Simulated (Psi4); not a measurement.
# C2H5NO (N-methylformamide) at CCSD(T)/cc-pVDZ

Aim: the vertical ionisation energy of C2H5NO (N-methylformamide) at CCSD(T)/cc-pVDZ, from 2 runs. 

The calculation is run with Psi4 1.11.

1 further run of the same task is left out (set aside as unsound or not needed).

**1. The molecule**

The species is C2H5NO (9 atoms), meant as a singlet with charge 0. SMILES: `CNC=O`. Geometry: relaxed at PBE0-D4/def2-TZVP. This is one conformer, not always the lowest.

Bond lengths: C1–N2 1.441 Å, N2–C3 1.351 Å, C3–O4 1.209 Å, C1–H5 1.093 Å, C1–H6 1.093 Å, C1–H7 1.089 Å, N2–H8 1.005 Å, C3–H9 1.106 Å. Some angles: C1–N2–C3 122.9°, N2–C3–O4 125.5°, C1–N2–H8 119.4°, C3–N2–H8 117.6°, N2–C1–H5 111.3°, N2–C1–H6 111.3°, N2–C1–H7 107.5°, N2–C3–H9 112.0°, O4–C3–H9 122.5°, H5–C1–H6 108.9°.

**2. A single-point energy at CCSD(T)/cc-pVDZ**

Input file job.py:

```python
import psi4

psi4.set_memory(1600000000)
psi4.set_num_threads(1)
psi4.core.set_output_file('psi4.out', False)

mol = psi4.geometry("""
0 1
C     -0.320000     0.595900    -0.882400
N     -0.338700    -0.404500     0.154300
C      0.657300    -0.546900     1.055200
O      1.660900     0.125800     1.103700
H     -0.361800     0.139400    -1.874400
H     -1.155500     1.292800    -0.777800
H      0.613100     1.148900    -0.787900
H     -1.123200    -1.028900     0.223800
H      0.456500    -1.368700     1.768300
symmetry c1
""")

psi4.set_options({
    'basis': 'cc-pVDZ',
    'puream': True,
    'e_convergence': 1e-09,
    'd_convergence': 1e-08,
    'scf_type': 'pk',
    'num_frozen_docc': 4,
})

energy_value, wavefunction = psi4.energy("ccsd(t)", molecule=mol, return_wfn=True)
print(f'total energy {energy_value:.8f} hartree = {energy_value * 27.211386:.5f} eV')
for k, v in sorted(psi4.core.scalar_variables().items()):
    print(f'{k:45s} {v:18.10f}')
```

Run with:

```console
python job.py
```

psi4.out, shortened:

```text
[...]
  Running in c1 symmetry.
[...]
  Nuclear repulsion =  122.004319125453534
[...]
  Multiplicity = 1
[...]
  Nalpha       = 16
  Nbeta        = 16
[...]
    Number of basis functions: 81
[...]
   @RHF iter   1:  -207.85970827226402   -6.03645e-01   6.03516e-03 DIIS/ADIIS
[...]
   @RHF iter  13:  -207.97979919091810   -1.76215e-12   2.27300e-09 DIIS
[...]
    Orbital Energies [Eh]
    ---------------------
    Doubly Occupied:
       1A    -20.518419     2A    -15.590053     3A    -11.350455
       4A    -11.267581     5A     -1.380933     6A     -1.235209
       7A     -0.965195     8A     -0.803235     9A     -0.739753
      10A     -0.639431    11A     -0.623152    12A     -0.589310
      13A     -0.546758    14A     -0.531918    15A     -0.421795
      16A     -0.388555
[...]
  @RHF Final Energy:  -207.97979919091810
   => Energetics <=
    Nuclear Repulsion Energy =            122.0043191254535344
    One-Electron Energy =                -524.7847356015045079
    Two-Electron Energy =                 194.8006172851328586
    Total Energy =                       -207.9797991909181007
[...]
 Multipole Moments:
 ------------------------------------------------------------------------------------
     Multipole            Electronic (a.u.)      Nuclear  (a.u.)        Total (a.u.)
 ------------------------------------------------------------------------------------
 L = 1.  Multiply by 2.5417464519 to convert [e a0] to [Debye]
 Dipole X            :          1.9778721           -3.3928353           -1.4149632
 Dipole Y            :         -0.9883328            0.4024922           -0.5858406
 Dipole Z            :          2.5266414           -2.9752147           -0.4485733
 Magnitude           :                                                    1.5957907
[...]
      * MP2 total energy                      = -208.603318675265314
[...]
      * CCSD total energy                     = -208.635274554697418
[...]
      * CCSD(T) total energy                  = -208.655666715786737
```

On the terminal:

```text
total energy -208.65566672 hartree = -5677.80989 eV
(T) CORRECTION ENERGY                              -0.0203921611
CC D1 DIAGNOSTIC                                    0.0579885136
CC D2 DIAGNOSTIC                                    0.1631640595
CC NEW D1 DIAGNOSTIC                                0.0579885136
CC T1 DIAGNOSTIC                                    0.0152717844
CCSD CORRELATION ENERGY                            -0.6554753638
CCSD DOUBLES ENERGY                                -0.6554753638
CCSD ITERATIONS                                    17.0000000000
CCSD OPPOSITE-SPIN CORRELATION ENERGY              -0.5139957565
CCSD SAME-SPIN CORRELATION ENERGY                  -0.1414796072
CCSD SINGLES ENERGY                                 0.0000000000
CCSD TOTAL ENERGY                                -208.6352745547
CCSD(T) CORRELATION ENERGY                         -0.6758675249
CCSD(T) TOTAL ENERGY                             -208.6556667158
CURRENT CORRELATION ENERGY                         -0.6758675249
CURRENT ENERGY                                   -208.6556667158
CURRENT REFERENCE ENERGY                         -207.9797991909
DD SOLVATION ENERGY                                 0.0000000000
HF KINETIC ENERGY                                 207.7718565872
HF POTENTIAL ENERGY                              -415.7516557782
HF TOTAL ENERGY                                  -207.9797991909
HF VIRIAL RATIO                                     2.0010008218
MP2 CORRELATION ENERGY                             -0.6235194843
MP2 DOUBLES ENERGY                                 -0.6235194843
MP2 OPPOSITE-SPIN CORRELATION ENERGY               -0.4655929567
MP2 SAME-SPIN CORRELATION ENERGY                   -0.1579265276
MP2 SINGLES ENERGY                                 -0.0000000000
MP2 TOTAL ENERGY                                 -208.6033186753
NUCLEAR REPULSION ENERGY                          122.0043191255
ONE-ELECTRON ENERGY                              -524.7847356015
PCM POLARIZATION ENERGY                             0.0000000000
PE ENERGY                                           0.0000000000
SCF ITERATION ENERGY                             -207.9797991909
SCF ITERATIONS                                     13.0000000000
SCF TOTAL ENERGY                                 -207.9797991909
TWO-ELECTRON ENERGY                               194.8006172851
```

Run time: 17 s. Hardware: 1 thread of AMD EPYC 9R45 (Zen 5), shared host; peak memory 0.46 GiB.

**3. The doublet cation at the same level**

Input file c2h5no.inp:

```
memory 1600 mb

molecule system {
  1 2
  C     -0.320000     0.595900    -0.882400
  N     -0.338700    -0.404500     0.154300
  C      0.657300    -0.546900     1.055200
  O      1.660900     0.125800     1.103700
  H     -0.361800     0.139400    -1.874400
  H     -1.155500     1.292800    -0.777800
  H      0.613100     1.148900    -0.787900
  H     -1.123200    -1.028900     0.223800
  H      0.456500    -1.368700     1.768300
  symmetry c1
}

set {
  basis           cc-pVDZ
  reference       uhf
  puream          true
  e_convergence   1e-09
  d_convergence   1e-08
  scf_type        pk
  num_frozen_docc 4
  maxiter         200
}

e_tot = energy('ccsd(t)')
print_variables()
```

Run with:

```console
psi4 -n 1 c2h5no.inp c2h5no.out
```

c2h5no.out, shortened:

```text
[...]
  Running in c1 symmetry.
[...]
  Nuclear repulsion =  122.004319125453534
[...]
  Multiplicity = 2
[...]
  Nalpha       = 16
  Nbeta        = 15
[...]
    Number of basis functions: 81
[...]
   @UHF iter   1:  -207.49842053003846   -2.42357e-01   6.01902e-03 DIIS/ADIIS
[...]
   @UHF iter  21:  -207.67374899121333   -1.88436e-11   9.72916e-09 DIIS
[...]
   @S^2 Observed:                9.879593170E-01
[...]
    Orbital Energies [Eh]
    ---------------------
    Alpha Occupied:
       1A    -20.869567     2A    -15.969790     3A    -11.592720
       4A    -11.502310     5A     -1.723791     6A     -1.591107
       7A     -1.233346     8A     -1.109830     9A     -1.012740
      10A     -0.951461    11A     -0.947584    12A     -0.884439
      13A     -0.865235    14A     -0.788584    15A     -0.752353
      16A     -0.739374
    Alpha Virtual:
      17A     -0.060409    18A     -0.047053    19A      0.016230
      20A      0.041516    21A      0.070361    22A      0.082146
      23A      0.125775    24A      0.184154    25A      0.267668
[...]
  @UHF Final Energy:  -207.67374899121333
   => Energetics <=
    Nuclear Repulsion Energy =            122.0043191254535344
    One-Electron Energy =                -515.5930267283524699
    Two-Electron Energy =                 185.9149586116855914
    Total Energy =                       -207.6737489912133299
  UHF NO Occupations:
  HONO-2 :   14  A 1.9977659
  HONO-1 :   15  A 1.8806421
[...]
 Multipole Moments:
 ------------------------------------------------------------------------------------
     Multipole            Electronic (a.u.)      Nuclear  (a.u.)        Total (a.u.)
 ------------------------------------------------------------------------------------
 L = 1.  Multiply by 2.5417464519 to convert [e a0] to [Debye]
 Dipole X            :          1.7340043           -3.3928353           -1.6588310
 Dipole Y            :         -1.0755371            0.4024922           -0.6730448
 Dipole Z            :          2.4362322           -2.9752147           -0.5389825
 Magnitude           :                                                    1.8695486
[...]
      * MP2 total energy                      = -208.230238202081892
[...]
      * CCSD total energy                     = -208.289260235357943
[...]
      * CCSD(T) total energy                     = -208.308284785169576
[...]
```

It took 63 s on 1 thread of AMD EPYC 9R45 (Zen 5), shared host; peak memory 0.51 GiB.

**4. Results**

Level: CCSD(T)/cc-pVDZ, 4 core orbitals frozen.

| quantity | value |
| --- | --- |
| singlet C2H5NO: total energy | -208.65567 Eh |
| singlet C2H5NO: HOMO energy (Hartree–Fock orbitals) | -10.57 eV |
| singlet C2H5NO: LUMO energy (Hartree–Fock orbitals) | 4.69 eV |
| singlet C2H5NO: HOMO–LUMO gap (Hartree–Fock orbitals) | 15.26 eV |
| singlet C2H5NO: correlation energy (4 core orbitals frozen) | -675.9 mEh |
| singlet C2H5NO: (T) correction | -20.39 mEh |
| singlet C2H5NO: T1 diagnostic | 0.015 |
| doublet cation: total energy | -208.30828 Eh |
| doublet cation: HOMO energy (Hartree–Fock orbitals) (highest over α and β) | -19.34 eV |
| doublet cation: LUMO energy (Hartree–Fock orbitals) (lowest over α and β) | -6.28 eV |
| doublet cation: correlation energy (4 core orbitals frozen) | -634.5 mEh |
| doublet cation: (T) correction | -19.02 mEh |
| doublet cation: ⟨S²⟩ of the reference determinant | 0.988 |
| doublet cation: T1 diagnostic | 0.047 |
| vertical ionisation energy (to the doublet cation) | 9.453 eV |

**Reading.** The vertical ionisation energy comes to 9.45 eV (218 kcal/mol). The triples (singlet C2H5NO) make up 3.0 % of the correlation energy. ⟨S²⟩ (doublet cation) is 0.99 where a pure doublet has 0.75: the reference is spin-contaminated. The T1 diagnostic (doublet cation) of 0.047 is above the customary mark for such species, so a single reference may not serve. The triples (doublet cation) make up 3.0 % of the correlation energy.
